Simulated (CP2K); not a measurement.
**BSiH5F− (SMILES F[BH2-][SiH3]): PM6**

Aim: the vertical singlet–triplet gap of BSiH5F− at PM6, from 2 runs. 

Program for the calculation: CP2K 2026.2.

5 further runs of the same task are left out: 2 that didn't finish, 3 set aside as unsound or not needed.

### 1 Starting point

BSiH5F−: 8 atoms, total charge -1, spin state singlet. As SMILES, `F[BH2-][SiH3]`. Geometry: relaxed at GFN2-xTB.

Bond lengths: F1–B2 1.460 Å, B2–Si3 1.985 Å, B2–H4 1.227 Å, B2–H5 1.228 Å, Si3–H6 1.493 Å, Si3–H7 1.496 Å, Si3–H8 1.493 Å. Some angles: F1–B2–Si3 110.7°, F1–B2–H4 106.8°, F1–B2–H5 106.8°, Si3–B2–H4 111.7°, Si3–B2–H5 111.7°, B2–Si3–H6 119.7°, B2–Si3–H7 116.7°, B2–Si3–H8 119.5°, H4–B2–H5 108.8°, H6–Si3–H7 99.0°.

### 2 Energy and gradient at PM6

molecule.xyz reads:

```xyz
8

F     -1.937480     0.406580    -0.660960
B     -0.499490     0.332990    -0.901400
Si     0.454800    -0.274440     0.729520
H     -0.139540     1.454280    -1.246950
H     -0.335260    -0.442010    -1.839350
H      0.373880     0.538550     1.978980
H      1.942360    -0.402970     0.629690
H      0.140720    -1.612990     1.310460
```

calc.inp reads:

```
&GLOBAL
 PROJECT calc
 RUN_TYPE ENERGY_FORCE
 PRINT_LEVEL MEDIUM
&END GLOBAL

&FORCE_EVAL
 METHOD QUICKSTEP
 &DFT
  CHARGE -1
  # Quickstep
  &QS
   METHOD PM6
   EPS_DEFAULT 1.0E-10
   &SE
    &COULOMB
     CUTOFF [angstrom] 50
     RC_RANGE [angstrom] 0
    &END COULOMB
    &EXCHANGE
     CUTOFF [angstrom] 50
     RC_RANGE [angstrom] 0
    &END EXCHANGE
   &END SE
  &END QS
  # no periodic images
  &POISSON
   PERIODIC NONE
   POISSON_SOLVER ANALYTIC
  &END POISSON
  &SCF
   SCF_GUESS ATOMIC
   EPS_SCF 1.0E-07
   MAX_SCF 30
   &OT
    MINIMIZER DIIS
    PRECONDITIONER FULL_SINGLE_INVERSE
   &END OT
   &OUTER_SCF
    EPS_SCF 1.0E-07
    MAX_SCF 5
   &END OUTER_SCF
  &END SCF
  &PRINT
   &MOMENTS
    PERIODIC F
    REFERENCE COM
    MAX_MOMENT 1
   &END MOMENTS
   &MO_CUBES
    NLUMO 3
    NHOMO -1
    WRITE_CUBE F
   &END MO_CUBES
   &HIRSHFELD OFF
   &END HIRSHFELD
  &END PRINT
 &END DFT
 &SUBSYS
  &CELL
   ABC 15.9 15.1 15.8
   PERIODIC NONE
  &END CELL
  &TOPOLOGY
   COORD_FILE_NAME molecule.xyz
   COORD_FILE_FORMAT XYZ
   &CENTER_COORDINATES
   &END CENTER_COORDINATES
  &END TOPOLOGY
 &END SUBSYS
 # extra output
 &PRINT
  &FORCES ON
  &END FORCES
 &END PRINT
&END FORCE_EVAL
```

On the command line:

```sh
$ OMP_NUM_THREADS=1 cp2k.psmp -i calc.inp > calc.out 2>&1
```

Output:

```text
CP2K| version string:                                       CP2K version 2026.2
[...]
 GLOBAL| Method name                                                        CP2K
[...]
 GLOBAL| Run type                                                   ENERGY_FORCE
[...]
                             - Atoms:                                          8
[...]
                             - Spherical basis functions:                     22
[...]
 Number of electrons:                                                         20
[...]
     1 OT DIIS     0.80E-01    0.0     0.37017523       -21.7010739368 -2.17E+01
[...]
    20 OT DIIS     0.80E-01    0.0     0.00000007       -24.5734104019 -9.88E-13
  *** SCF run converged in    20 steps ***
  Core-core repulsion energy [eV]:                            743.33669505041553
  Core Hamiltonian energy [eV]:                             -1091.41157856147333
  Two-electron integral energy [eV]:                         -641.20323920188218
  Electronic energy [eV]:                                   -1412.01319816241448
  Total energy [eV]:                                         -668.67650311199895
  Atomic reference energy [eV]:                               665.05799862971014
  Heat of formation [kcal/mol]:                               -83.44470230507001
[...]
 SE_DIPOLE| Moment [Debye]         -0.94536741       0.52888806      -1.38358263
 SE_DIPOLE| Derivative [a.u.]       0.00000000       0.00000000       0.00000000
 *** WARNING in qs_scf_post_se.F:140 :: Printing of MO cube files not ***
 *** implemented for Semi-Empirical method.                           ***
 ENERGY| Total FORCE_EVAL ( QS ) energy [hartree]            -24.573410401944535
 FORCES| Atomic forces [hartree/bohr]
 FORCES|   Atom     x               y               z               |f|
 FORCES|      1  2.12455482E-02 -1.55053555E-03 -2.11396523E-03   2.14066889E-02
 FORCES|      2 -2.75781364E-02  1.24275714E-02 -3.09895933E-02   4.33053464E-02
 FORCES|      3  9.84764720E-03 -6.09750111E-03  1.63234153E-02   2.00152332E-02
 FORCES|      4 -1.30262592E-03 -1.22314807E-02  8.11534373E-03   1.47365111E-02
 FORCES|      5  4.98701514E-04  5.62553740E-03  1.38566451E-02   1.49633548E-02
 FORCES|      6 -2.87750057E-03  6.15893380E-03  2.15506113E-03   7.13139282E-03
 FORCES|      7  4.24745897E-03  1.34402393E-03 -5.91297276E-03   7.40341508E-03
 FORCES|      8 -4.08109302E-03 -5.67654923E-03 -1.43393395E-03   7.13685491E-03
 FORCES| Sum    -2.98372438E-16 -9.71445147E-17  3.46944695E-16
 FORCES| Total atomic force                                       4.67796740E-16
[...]
```

Wall time 1 s (1 thread of Arm Neoverse N1, shared host); peak memory 0.14 GiB.

### 3 The triplet

molecule.xyz is that of step 2.

qs.inp reads:

```
&GLOBAL
    PROJECT qs
    RUN_TYPE ENERGY_FORCE
    PRINT_LEVEL MEDIUM
&END

&FORCE_EVAL
    METHOD QUICKSTEP
    &DFT
        CHARGE -1
        MULTIPLICITY 3
        UKS T
        # Quickstep
        &QS
            METHOD PM6
            EPS_DEFAULT 1.0E-10
            &SE
                &COULOMB
                    CUTOFF [angstrom] 50
                    RC_RANGE [angstrom] 0
                &END
                &EXCHANGE
                    CUTOFF [angstrom] 50
                    RC_RANGE [angstrom] 0
                &END
            &END
        &END
        &POISSON
            PERIODIC NONE
            POISSON_SOLVER ANALYTIC
        &END
        # SCF settings
        &SCF
            SCF_GUESS ATOMIC
            EPS_SCF 1.0E-07
            MAX_SCF 150
            &DIAGONALIZATION
                ALGORITHM STANDARD
            &END
            &MIXING
                METHOD DIRECT_P_MIXING
                ALPHA 0.4
            &END
        &END
        # extra output
        &PRINT
            &MOMENTS
                PERIODIC F
                REFERENCE COM
                MAX_MOMENT 1
            &END
            &MO ON
                ENERGIES T
                OCCUPATION_NUMBERS T
                NDIGITS 6
                &EACH
                    QS_SCF 0
                &END
                ADD_LAST NUMERIC
            &END
            &HIRSHFELD OFF
            &END
        &END
    &END
    # atoms, cell and kinds
    &SUBSYS
        # box in angstrom
        &CELL
            ABC [angstrom] 15.9 15.1 15.8
            PERIODIC NONE
        &END
        &TOPOLOGY
            COORD_FILE_NAME molecule.xyz
            COORD_FILE_FORMAT XYZ
            &CENTER_COORDINATES
            &END
        &END
    &END
    &PRINT
        &FORCES ON
        &END
    &END
&END
```

On the command line:

```sh
$ OMP_NUM_THREADS=1 cp2k.psmp -i qs.inp -o qs.out
```

Output:

```text
CP2K| version string:                                       CP2K version 2026.2
[...]
 GLOBAL| Method name                                                        CP2K
[...]
 GLOBAL| Run type                                                   ENERGY_FORCE
[...]
                             - Atoms:                                          8
[...]
                             - Spherical basis functions:                     22
[...]
 Number of electrons:                                                         11
[...]
     1 P_Mix/Diag. 0.40E+00    0.0     0.50465047       -20.9972485773 -2.10E+01
[...]
    25 DIIS/Diag.  0.39E-07    0.0     0.00000007       -24.4763188168 -1.10E-13
  *** SCF run converged in    25 steps ***
  Core-core repulsion energy [eV]:                            743.33669505041553
  Core Hamiltonian energy [eV]:                             -1090.28982467918627
  Two-electron integral energy [eV]:                         -638.16275418209182
  Electronic energy [eV]:                                   -1409.37120177023212
  Total energy [eV]:                                         -666.03450671981659
  Atomic reference energy [eV]:                               665.05799862971014
  Heat of formation [kcal/mol]:                               -22.51881330429890
[...]
 SE_DIPOLE| Moment [Debye]          0.09853158      -0.02423443       0.05091817
 SE_DIPOLE| Derivative [a.u.]       0.00000000       0.00000000       0.00000000
 ENERGY| Total FORCE_EVAL ( QS ) energy [hartree]            -24.476318816815439
 FORCES| Atomic forces [hartree/bohr]
 FORCES|   Atom     x               y               z               |f|
 FORCES|      1  4.00106655E-02 -3.90793589E-03 -7.77662665E-04   4.02085821E-02
 FORCES|      2 -6.68063809E-02  2.38896409E-02 -5.51293945E-02   8.98501954E-02
 FORCES|      3  2.60145965E-02 -1.15552021E-02  2.88903783E-02   4.05578092E-02
 FORCES|      4  5.34456895E-03 -8.50151964E-03  1.99830643E-02   2.23643268E-02
 FORCES|      5  5.59650830E-03 -5.25750242E-03  2.10905747E-02   2.24449232E-02
 FORCES|      6 -5.66460141E-03  7.66567759E-03 -1.59090019E-03   9.66339927E-03
 FORCES|      7  2.43386717E-03  1.91830288E-03 -7.18163875E-03   7.82173450E-03
 FORCES|      8 -6.92922412E-03 -4.25146138E-03 -5.28442115E-03   9.69609084E-03
 FORCES| Sum    -3.19189120E-16 -6.93889390E-18  9.02056208E-17
 FORCES| Total atomic force                                       3.31763314E-16
[...]
```

It took 0.48 s on 1 thread of Arm Neoverse N1, shared host; peak memory 0.14 GiB.

### 4 What came out

Level: PM6.

```
                                          quantity           value
                             singlet: total energy    -24.57341 Eh
singlet: heat of formation at this unrelaxed shape  -83.4 kcal/mol
                 singlet: largest force on an atom      2.227 eV/Å
                             triplet: total energy    -24.47632 Eh
       triplet: HOMO energy (highest over α and β)        -1.29 eV
triplet: heat of formation at this unrelaxed shape  -22.5 kcal/mol
                 triplet: largest force on an atom      4.620 eV/Å
  vertical energy of the triplet above the singlet        2.642 eV
```

**Reading.** At this shape the triplet lies 2.64 eV (61 kcal/mol) above the singlet. The largest force (singlet) is 2.23 eV/Å: the shape isn't a stationary point for this species at this level.
